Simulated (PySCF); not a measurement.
Structure problem from calculated spectra and properties.

Elements present: C, H, N and S. Monoisotopic mass: 72.9986 u.

* NMR, other nuclei: isotropic shieldings of nuclei other than C and H, by class: -64 (1 N), 581 (1 S) ppm [GIAO PBE0/pcSseg-1]
* Rotational structure: rotational constants A, B, C: 15.219, 4.304, 3.428 GHz [GFN2-xTB]
* Dipole: 4.08 D [PBE0/pcSseg-1]
* 13C NMR: chemical shifts (computed TMS as zero) by class: 117.3 (1 C), 23.1 (1 C) ppm [GIAO PBE0/pcSseg-1]
* 1H NMR: chemical shifts (computed TMS as zero) by class: 2.48 (3 H) ppm [GIAO PBE0/pcSseg-1]

Electronic properties: PySCF, gas phase, density fitting. Levels stand in brackets. Geometry: GFN2-xTB; no solvent, vibrations or thermal averaging. NMR classes are plain means over equivalent atoms (diastereotopic ones count apart unless rotation or inversion swaps them), as if these changed places fast.

Task: Which formula fits the mass and the elements?

Result: C2H3NS (calculated 72.9986). No other formula that holds each of these elements comes within 0.0003 u with a fitting electron parity and a possible valence count.

Task: Propose a structure and show how it fits.

Result: Numbering: `[CH3:1][S:2][C:3]#[N:4]`. Its formula, C2H3NS, gives 2 degrees of unsaturation: 0 rings and 2 π bonds in the structure found. 2 carbons fall into 2 classes; from least to most shielded: cyano carbon [C3] (117.3 ppm), S-methyl carbon [C1] (23.1 ppm). All hydrogens form one class (2.48 ppm): methyl hydrogen. The other shieldings belong to: -64 ppm, cyano nitrogen [N4]; 581 ppm, sulfur bonded to 2 C [S2]. The optimised geometry has point group Cs and is an asymmetric top. Structure: methyl thiocyanate, `CSC#N`. Computed isomers that give other values at the same levels: `CN=C=S` (rotational constant A: 110.111 GHz; this holds for the one conformer computed). The assignments are read from this structure; whether some other isomer fits the data as well wasn't checked.

Of two timed runs behind this (inputs of 7 atoms), the shorter took 4 s of wall time and the longer 9 s, on one thread (processor not recorded). For example: PBE0/pcSseg-1 NMR shielding, 4 s.
